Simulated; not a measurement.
# AlH3N, SMILES [NH2][AlH]: a short molecular-dynamics run

Program: the program's Python interface.

Notebook, run cell by cell (the value of a cell's last expression is shown):

In [1]:
```python
import dft as az
from ase import Atoms
import numpy as np
```

In [2]:
```python
BASIS = 'def2-SVP'
FUNCTIONAL = 'b3lyp'
N_STEPS = 40
TEMPERATURE_K = 200
```

In [3]:
```python
atoms = Atoms(['N', 'Al', 'H', 'H', 'H'], positions=[
    [-0.2695, -0.7325, 0.5257],
    [0.7054, 0.901, 0.26],
    [0.2861, -1.4911, 0.3073],
    [-0.9784, -0.6841, -0.2321],
    [0.3063, 1.933, -0.9024],
])
mol = az.Crystal.molecule_from_ase(atoms)

calculation = mol.calculation()
calculation = calculation.basis(gaussian=BASIS)
calculation = calculation.functional(FUNCTIONAL).spin('collinear', total=1)
symbols = [site.symbol for site in mol.cartesian_sites]
start = np.array([site.position_ang for site in mol.cartesian_sites], dtype=float)
r = calculation.relax(force_tolerance=0.02, max_steps=100).run(threads=1).report
end = np.array(r['positions_ang'])
minimum = az.Crystal.molecule()
for symbol, place in zip(symbols, end):
    minimum = minimum.atom(symbol, place.tolist())
```

In [4]:
```python
# dynamics from the relaxed geometry
calculation = (
    minimum.calculation()
    .basis(gaussian=BASIS)
    .functional(FUNCTIONAL)
    .spin('collinear', total=1)
    .md('nvt_langevin', timestep=0.5, steps=N_STEPS, temperature=TEMPERATURE_K, initial_velocities='maxwell_boltzmann', seed=47, friction=0.05)
)
frames = []
done = calculation.session().plan().execute(on_event=lambda e: frames.append(e['data']) if e['event'] == 'md_step' else None)
print('t (fs)   E_pot (eV)      E_kin (eV)   T (K)   d(0-1) (A)')
for f in frames[::2]:
    xyz = np.array(f['positions_ang'])
    print(f'{f["time_fs"]:6.2f} {f["lagrangian_ev"]:14.5f} {f["e_kin_ev"]:10.5f} {f["temperature_k"]:8.1f} {np.linalg.norm(xyz[0] - xyz[1]):9.4f}')
print('mean temperature', round(float(np.mean([f['temperature_k'] for f in frames])), 1), 'K')
```
```text
t (fs)   E_pot (eV)      E_kin (eV)   T (K)   d(0-1) (A)
  0.00    -8132.61174    0.10341    160.0    1.7838
  1.00    -8132.60944    0.09824    152.0    1.7840
  2.00    -8132.60361    0.10057    155.6    1.7837
  3.00    -8132.59570    0.09671    149.6    1.7826
  4.00    -8132.58959    0.08192    126.8    1.7807
  5.00    -8132.59308    0.10141    156.9    1.7779
  6.00    -8132.59063    0.07306    113.0    1.7763
  7.00    -8132.58601    0.05173     80.0    1.7760
  8.00    -8132.57930    0.06413     99.2    1.7757
  9.00    -8132.57751    0.06796    105.2    1.7767
 10.00    -8132.58132    0.06713    103.9    1.7788
 11.00    -8132.58638    0.06810    105.4    1.7806
 12.00    -8132.58014    0.06337     98.0    1.7813
 13.00    -8132.57307    0.05547     85.8    1.7834
 14.00    -8132.57350    0.06144     95.1    1.7866
 15.00    -8132.58601    0.06929    107.2    1.7895
 16.00    -8132.59119    0.06544    101.3    1.7925
 17.00    -8132.58381    0.06168     95.4    1.7947
 18.00    -8132.58047    0.05133     79.4    1.7966
 19.00    -8132.58381    0.05915     91.5    1.7972
 20.00    -8132.57934    0.06619    102.4    1.7964
mean temperature 112.8 K
```

Total energies depend on the basis set; only differences at equal settings carry meaning. The trajectory is only some femtoseconds long, so its temperature is not equilibrated; where the script doesn't relax first, it starts from a rough generated geometry. The species is open-shell (spin multiplicity 2). b3lyp holds the VWN-RPA fit, as in Gaussian; the form of ORCA and Turbomole is b3lyp5. The printed temperature counts all 3N degrees of freedom under Langevin dynamics, so the first row lies under the target. Wall time of the script: 71 s on 1 thread of Arm Neoverse V1 (shared host), peak memory 0.19 GiB.

(Lines on the test bed's own set-up are left out of the output.)
